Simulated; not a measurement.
Input (wB97X/def2-TZVPD):

Input:
```yaml
crystal:
  periodic: [false, false, false]
  atoms:
    - {symbol: C, position_ang: [-0.69869065, -0.06961798, 0.16657450]}
    - {symbol: C, position_ang: [0.69869065, 0.06961798, -0.16657450]}
    - {symbol: H, position_ang: [-1.32628732, 0.82532975, 0.10159047]}
    - {symbol: H, position_ang: [-1.21876394, -0.96291322, -0.19478308]}
    - {symbol: H, position_ang: [1.32628732, -0.82532975, -0.10159047]}
    - {symbol: H, position_ang: [1.21876394, 0.96291322, 0.19478308]}
basis:
  gaussian:
    orbitals: def2-TZVPD
hamiltonian:
  xc: {name: wB97X}
total_charge: -1
magnetization: {spin_polarized: true, initial_magnetization: 1}
```

Output:

```
WARN dft: RAYON_NUM_THREADS=1 ignored (pool sized by the plan → 1); use --threads N
Functional definition: wB97X
integrals: 0.03 GiB planned
552 factors; their error is unknown
integrals: 0.06 GiB planned
238 factors; integrals over basis functions are off by at most 6.5e-6 eV
mean field: 0.45 GiB planned
mean field evaluation 1: about -2135.9756 eV, gradient 1.0e1 eV
mean field evaluation 2: about -2136.3775 eV, gradient 7.0e0 eV
mean field evaluation 4: about -2136.6311 eV, gradient 3.1e-1 eV
mean field evaluation 8: about -2136.6454 eV, gradient 7.2e-2 eV
mean field evaluation 16: about -2136.6302 eV, gradient 9.4e-4 eV
mean field -2136.63016618 eV, -78.5197103473 hartree, gradient 3.2e-5 eV, S^2 0.756531; 3 other end points of the search recorded, 0 dependent functions left out
reference -2136.63014440 eV, -78.5197095466 hartree; 9, 8 occupied and 101, 102 virtual orbitals, 552 factors
Total energy: -2136.63014440 eV, -78.5197095466 hartree
```
